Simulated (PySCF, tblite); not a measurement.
# SiBH₅: deprotonation

Wanted: deprotonation for SiBH₅ (`B[SiH3]`).

Computed with tblite 0.8.0 and PySCF 2.14.0 and routines of our own; the level stands in each step. Atoms count from 0.

## Step 1: The system as given

7 atoms, charge 0, multiplicity 1; geometry from: start built from the parent or by distance geometry.

## Step 2: Geometry optimisation with GFN2-xTB

The job: settings as JSON, then the geometry in Å.

```
{"job": {"kind": "relax", "xc": "GFN2-xTB", "basis": "xTB"}, "charge": 0, "multiplicity": 1}
B      1.165600    -0.076000     0.006600
Si    -0.806300     0.096500    -0.019000
H      1.884400     0.858900    -0.005600
H      1.555000    -1.174900    -0.015300
H     -1.320000    -0.410700     1.292500
H     -1.127000     1.492000    -0.253200
H     -1.345100    -0.776000    -1.060100
```

On the command line:

```bash
OMP_NUM_THREADS=1 python redox_run.py task.json out
```

The driver reads the jobs from task.json and runs them one after another.

Standard output:

```text
step      E/eV     max force
  0    -148.88796    1.144
  1    -148.91634    0.602
  2    -148.94211    0.400
  3    -148.95313    0.442
  4    -148.98270    0.513
  5    -148.99610    0.387
  6    -149.00469    0.214
  7    -149.00760    0.192
  8    -149.00951    0.123
  9    -149.01012    0.065
 10    -149.01036    0.041
 11    -149.01050    0.048
 12    -149.01064    0.040
 13    -149.01077    0.033
 14    -149.01084    0.019
 15    -149.01086    0.011
 16    -149.01087    0.012
 17    -149.01088    0.014
 18    -149.01090    0.022
 19    -149.01093    0.023
 20    -149.01095    0.014
 21    -149.01096    0.011
 22    -149.01097    0.011
 23    -149.01098    0.013
 24    -149.01099    0.011
 25    -149.01099    0.005
```

Along the way:

```
step  energy from step 0 (eV)  largest force (eV/Å)
   0                   0.0000                1.1442
   1                  -0.0284                0.6018
   2                  -0.0542                0.4002
   3                  -0.0652                0.4423
   4                  -0.0947                0.5133
   5                  -0.1081                0.3872
   6                  -0.1167                0.2139
   7                  -0.1196                0.1925
   8                  -0.1216                0.1226
   9                  -0.1222                0.0647
  10                  -0.1224                0.0414
  11                  -0.1225                0.0475
  12                  -0.1227                0.0399
  13                  -0.1228                0.0326
  14                  -0.1229                0.0190
  15                  -0.1229                0.0112
  16                  -0.1229                0.0119
  17                  -0.1229                0.0140
  18                  -0.1229                0.0222
  19                  -0.1230                0.0229
  20                  -0.1230                0.0139
  21                  -0.1230                0.0108
  22                  -0.1230                0.0108
  23                  -0.1230                0.0127
  24                  -0.1230                0.0110
  25                  -0.1230                0.0046
```

Distances of close pairs at the start and the end, largest changes first:

```
  bond  before (Å)  after (Å)  change (Å)
B0–Si1       1.980      1.956      -0.024
Si1–H4       1.497      1.474      -0.023
Si1–H5       1.451      1.471      +0.020
Si1–H6       1.461      1.472      +0.011
 B0–H2       1.179      1.170      -0.009
 B0–H3       1.166      1.171      +0.005
```

The next job starts from the end point, and lists it.

## Step 3: Infrared spectrum with GFN2-xTB

The job: settings as JSON, then the geometry in Å.

```
{"job": {"kind": "ir", "xc": "GFN2-xTB", "basis": "xTB"}, "charge": 0, "multiplicity": 1}
B      1.192493    -0.112468    -0.005788
Si    -0.752989     0.087693    -0.019000
H      1.914917     0.808131     0.006793
H      1.693306    -1.170637    -0.000331
H     -1.363061    -0.339440     1.252531
H     -1.257600     1.453063    -0.232153
H     -1.420399    -0.716533    -1.056207
```

Standard output:

```text
mode    cm-1     km/mol
  1     -14.4      0.03
  2     395.6     44.69
  3     447.9     42.11
  4     689.9      3.56
  5     694.4     23.54
  6     748.6     29.93
  7     803.6    219.26
  8     828.2    318.57
  9     841.6    205.06
 10    1193.0     30.99
 11    2178.5    376.29
 12    2190.0    385.04
 13    2208.6    236.32
 14    2642.3     55.35
 15    2669.3    127.26
ZPE 110.929  H(298)-E 126.229  G(298)-E 43.184 kJ/mol  S 278.54 J/(mol K)
```

The strongest bands and the atoms that carry them (share of the mass-weighted mode):

```
cm⁻¹  km/mol                      atoms
 804   219.3           H4 48 %, H6 46 %
 828   318.6           H4 45 %, H5 43 %
 842   205.1           H5 50 %, H6 43 %
2178   376.3                    H4 92 %
2190   385.0                    H6 85 %
2209   236.3                    H5 86 %
2642    55.4           H3 54 %, H2 41 %
2669   127.3  H2 51 %, H3 38 %, B0 11 %
```

## Step 4: Optimising the geometry at PBE0-D3(BJ)/ma-def2-SVP

The job, as its differences from that of step 3:

```diff
@@ -1,2 +1,2 @@
-{"job": {"kind": "ir", "xc": "GFN2-xTB", "basis": "xTB"}, "charge": 0, "multiplicity": 1}
+{"job": {"xc": "PBE0", "basis": "ma-def2-SVP", "d3": "d3bj", "grid": 1, "kind": "geom"}, "charge": 0, "multiplicity": 1}
 B      1.192493    -0.112468    -0.005788
```

Standard output:

```text
step   0  E = -317.01060032  max force = 0.017737
step   1  E = -317.01454517  max force = 0.001318
step   2  E = -317.01459321  max force = 0.000342
step   3  E = -317.01459750  max force = 0.000082
optimisation converged
```

Run time: 5 s. Hardware: 1 thread of Arm Neoverse N1, shared host.

The steps of the relaxation:

```
step  energy from step 0 (eV)  largest force component (eV/Å)
   0                   0.0000                          0.9121
   1                  -0.1073                          0.0678
   2                  -0.1087                          0.0176
   3                  -0.1088                          0.0042
```

Close pairs (by a distance rule), those that changed most:

```
  bond  before (Å)  after (Å)  change (Å)
B0–Si1       1.956      2.015      +0.060
 B0–H3       1.171      1.209      +0.038
 B0–H2       1.170      1.208      +0.038
Si1–H4       1.474      1.502      +0.028
Si1–H6       1.472      1.499      +0.026
Si1–H5       1.471      1.495      +0.024
```

The final coordinates are the input of the step that follows.

```
                         at the end point                   value
  point group (found at 0.08 Å tolerance)                      C1
rotational constants (GHz, main isotopes)  62.737, 10.669, 10.198
                        dipole moment (D)                    0.40
```

## Step 5: Harmonic vibrations (SiBH5): PBE0-D3(BJ)/ma-def2-SVP

The job: settings as JSON, then the geometry in Å.

```
{"job": {"xc": "PBE0", "basis": "ma-def2-SVP", "d3": "d3bj", "grid": 2, "kind": "hessian"}, "charge": 0, "multiplicity": 1}
B      1.199717    -0.098703    -0.007168
Si    -0.804982     0.105629    -0.036530
H      1.956265     0.842539     0.029361
H      1.684143    -1.206509     0.002849
H     -1.319946    -0.366952     1.292602
H     -1.291092     1.503739    -0.248369
H     -1.416035    -0.771765    -1.086435
```

Standard output:

```text
coarse grid: 5816 points
cycle   1  E = -316.9704327512  dE = -2.825e-01  |g| = 8.709e-02  |ddm| = 2.235e+00
cycle   2  E = -316.9733154576  dE = -2.883e-03  |g| = 1.973e-02  |ddm| = 1.918e-01
cycle   3  E = -316.9734417704  dE = -1.263e-04  |g| = 1.022e-02  |ddm| = 4.920e-02
cycle   4  E = -316.9734825448  dE = -4.077e-05  |g| = 1.501e-03  |ddm| = 1.691e-02
cycle   5  E = -316.9734834748  dE = -9.300e-07  |g| = 3.237e-04  |ddm| = 2.666e-03
final grid: 50000 points
cycle   6  E = -317.0145833071  dE = -7.214e-06  |g| = 1.790e-03  |ddm| = 1.450e-02
cycle   7  E = -317.0145837232  dE = -4.161e-07  |g| = 1.466e-03  |ddm| = 4.344e-03
cycle   8  E = -317.0145845960  dE = -8.728e-07  |g| = 5.641e-05  |ddm| = 1.991e-03
cycle   9  E = -317.0145845976  dE = -1.592e-09  |g| = 1.173e-05  |ddm| = 1.515e-04
cycle  10  E = -317.0145845977  dE = -7.230e-11  |g| = 1.958e-06  |ddm| = 2.928e-05
converged SCF energy = -317.0145845977

mode    cm-1
  1     -60.5
  2     413.7
  3     438.2
  4     636.5
  5     741.1
  6     875.8
  7     901.1
  8     925.3
  9     955.6
 10    1154.4
 11    2193.8
 12    2210.4
 13    2228.4
 14    2581.3
 15    2679.6
ZPE 113.618  H(298)-E 128.386  G(298)-E 47.118 kJ/mol  S 272.58 J/(mol K)
```

Run time: 31 s. Hardware: 1 thread of Arm Neoverse N1, shared host; peak memory 0.87 GiB.

Zero-point energy 113.62 kJ/mol (xTB gave 110.93). The log holds an imaginary mode, so this geometry is no minimum and the value is not that of one.

## Step 6: Optimising the geometry at PBE0-D3(BJ)/ma-def2-SVP

The job: settings as JSON, then the geometry in Å.

```
{"job": {"xc": "PBE0", "basis": "ma-def2-SVP", "d3": "d3bj", "grid": 1, "kind": "geom"}, "charge": 0, "multiplicity": 1}
B      1.200410    -0.098251    -0.008557
Si    -0.805133     0.106511    -0.033068
H      1.969692     0.838325    -0.119977
H      1.671798    -1.210830     0.125362
H     -1.362852    -0.434107     1.253619
H     -1.298452     1.508128    -0.203751
H     -1.370240    -0.729873    -1.146188
```

Standard output:

```text
step   0  E = -317.01451280  max force = 0.003457
step   1  E = -317.01362463  max force = 0.013864
step   2  E = -317.01457212  max force = 0.002240
step   3  E = -317.01459861  max force = 0.000718
step   4  E = -317.01460327  max force = 0.000207
optimisation converged
```

Run time: 5.8 s. Hardware: 1 thread of Arm Neoverse N1, shared host.

Along the way: (the energy doesn't fall at every step)

```
step  energy from step 0 (eV)  largest force component (eV/Å)
   0                   0.0000                          0.1778
   1                   0.0242                          0.7129
   2                  -0.0016                          0.1152
   3                  -0.0023                          0.0369
   4                  -0.0025                          0.0106
```

Close pairs (by a distance rule), those that changed most:

```
  bond  before (Å)  after (Å)  change (Å)
 B0–H2       1.217      1.208      -0.009
 B0–H3       1.216      1.209      -0.007
Si1–H6       1.503      1.498      -0.004
Si1–H4       1.503      1.502      -0.001
B0–Si1       2.016      2.015      -0.001
Si1–H5       1.496      1.495      -0.000
```

The next job starts from the end point, and lists it.

```
                         at the end point                   value
  point group (found at 0.08 Å tolerance)                      C1
rotational constants (GHz, main isotopes)  62.754, 10.669, 10.198
                        dipole moment (D)                    0.40
```

## Step 7: Harmonic vibrations (SiBH₅): PBE0-D3(BJ)/ma-def2-SVP

The job: settings as JSON, then the geometry in Å.

```
{"job": {"xc": "PBE0", "basis": "ma-def2-SVP", "d3": "d3bj", "grid": 2, "kind": "hessian"}, "charge": 0, "multiplicity": 1}
B      1.199245    -0.090373     0.014991
Si    -0.805656     0.095681    -0.065440
H      1.938389     0.842312     0.221213
H      1.703229    -1.180859    -0.119207
H     -1.362711    -0.545388     1.173185
H     -1.301278     1.505657    -0.117262
H     -1.366047    -0.647105    -1.240043
```

Standard output:

```text
coarse grid: 5816 points
cycle   1  E = -316.9705086391  dE = -2.823e-01  |g| = 8.717e-02  |ddm| = 2.235e+00
cycle   2  E = -316.9733937994  dE = -2.885e-03  |g| = 1.993e-02  |ddm| = 1.920e-01
cycle   3  E = -316.9735224975  dE = -1.287e-04  |g| = 1.032e-02  |ddm| = 4.972e-02
cycle   4  E = -316.9735641771  dE = -4.168e-05  |g| = 1.501e-03  |ddm| = 1.706e-02
cycle   5  E = -316.9735651056  dE = -9.284e-07  |g| = 3.251e-04  |ddm| = 2.663e-03
final grid: 50000 points
cycle   6  E = -317.0145873403  dE = -7.121e-06  |g| = 1.821e-03  |ddm| = 1.400e-02
cycle   7  E = -317.0145877687  dE = -4.284e-07  |g| = 1.488e-03  |ddm| = 4.371e-03
cycle   8  E = -317.0145886668  dE = -8.981e-07  |g| = 5.824e-05  |ddm| = 2.021e-03
cycle   9  E = -317.0145886685  dE = -1.694e-09  |g| = 1.146e-05  |ddm| = 1.532e-04
cycle  10  E = -317.0145886685  dE = -6.770e-11  |g| = 2.098e-06  |ddm| = 2.862e-05
converged SCF energy = -317.0145886685

mode    cm-1
  1     -72.1
  2     412.2
  3     438.1
  4     636.9
  5     740.4
  6     875.8
  7     900.9
  8     925.1
  9     955.5
 10    1154.4
 11    2193.2
 12    2210.5
 13    2227.6
 14    2583.8
 15    2681.5
ZPE 113.694  H(298)-E 128.404  G(298)-E 47.263 kJ/mol  S 272.15 J/(mol K)
```

Run time: 30 s. Hardware: 1 thread of Arm Neoverse N1, shared host; peak memory 0.93 GiB.

Zero-point energy 113.69 kJ/mol (xTB gave 110.93). The log holds an imaginary mode, so this geometry is no minimum and the value is not that of one.

## Step 8: Single point (SiBH5): PBE0-D3(BJ)/ma-def2-TZVP

Geometry: PBE0-D3(BJ)/ma-def2-SVP.

The job, as its differences from that of step 7:

```diff
@@ -1,2 +1,2 @@
-{"job": {"xc": "PBE0", "basis": "ma-def2-SVP", "d3": "d3bj", "grid": 2, "kind": "hessian"}, "charge": 0, "multiplicity": 1}
+{"job": {"kind": "sp", "xc": "PBE0", "basis": "ma-def2-TZVP", "d3": "d3bj", "grid": 2}, "charge": 0, "multiplicity": 1}
 B      1.199245    -0.090373     0.014991
```

Standard output:

```text
coarse grid: 5816 points
cycle   1  E = -317.1413142655  dE = -2.832e-01  |g| = 1.154e-01  |ddm| = 1.687e+00
cycle   2  E = -317.1446961647  dE = -3.382e-03  |g| = 4.077e-02  |ddm| = 1.559e-01
cycle   3  E = -317.1450166022  dE = -3.204e-04  |g| = 1.391e-02  |ddm| = 4.407e-02
cycle   4  E = -317.1450787286  dE = -6.213e-05  |g| = 3.257e-03  |ddm| = 1.489e-02
cycle   5  E = -317.1450826153  dE = -3.887e-06  |g| = 3.249e-04  |ddm| = 3.422e-03
final grid: 50000 points
cycle   6  E = -317.1435974588  dE = -1.047e-05  |g| = 2.270e-03  |ddm| = 1.476e-02
cycle   7  E = -317.1435979433  dE = -4.845e-07  |g| = 1.796e-03  |ddm| = 3.404e-03
cycle   8  E = -317.1435990317  dE = -1.088e-06  |g| = 1.137e-04  |ddm| = 1.697e-03
cycle   9  E = -317.1435990369  dE = -5.185e-09  |g| = 2.459e-05  |ddm| = 1.419e-04
converged SCF energy = -317.1435990369
```

It took 3.8 s on 1 thread of Arm Neoverse N1, shared host.

Orbitals, density, ELF and potential are computed afterwards from the orbital file.

Frontier orbitals at PBE0/ma-def2-TZVP, with the share of their density that lies nearest to each atom:

```
orbital  energy (eV)                                       lies on
   HOMO        -8.48  B0 37 %; Si1 23 %; H2, H3, H4 about 9 % each
   LUMO        -2.51       B0 56 %; H2, H3 about 13 % each; H4 7 %
```

ELF in a plane through or near 5 of the atoms.

Ten even steps from ' ' (0.00) to '@' (1.00):
```
                                                        
                                                        
                                                        
              ......          ..++%%%%%%++..            
            ++####**..        ==@@@@@@@@@@##            
        ::%%@@@@@@@@**..    ::##@@@@@@@@@@@@==          
      ..##@@@@@@@@@@%%==....--##@@@@@@@@@@@@**..        
      ::##@@@@@@@@@@%%**++++==**%%@@@@@@@@@@==          
        ==##@@@@@@@@++**%%@@--  ..::##%%##==..          
        ..::++##**::%%..@@@@..**==##..::::..            
          ::++##**::**::@@@@..****##  ::::..            
        --**@@@@@@@@****%%%%--  ....====--..            
      ..**@@@@@@@@@@@@**====::::==++**++--::            
        ++@@@@@@@@@@%%==....  ..--++++==--..            
        ..##@@@@@@@@##::        ..::::::..              
            ==####**::                                  
                ....                                    
                                                        
                                                        
                                                        
```
The map spans 8.9 Å across and 7.9 Å up, centred on the molecule. Atoms in the plane (x, y in Å): B0 (-1.2, 0.0), Si1 (0.8, 0.0), H2 (-1.9, 1.0), H3 (-1.8, -1.0), H5 (1.4, 1.4).

On the surface of density 0.002 e/bohr³ the electrostatic potential runs from -0.19 to 1.85 V.

[end of part 1 of 3]
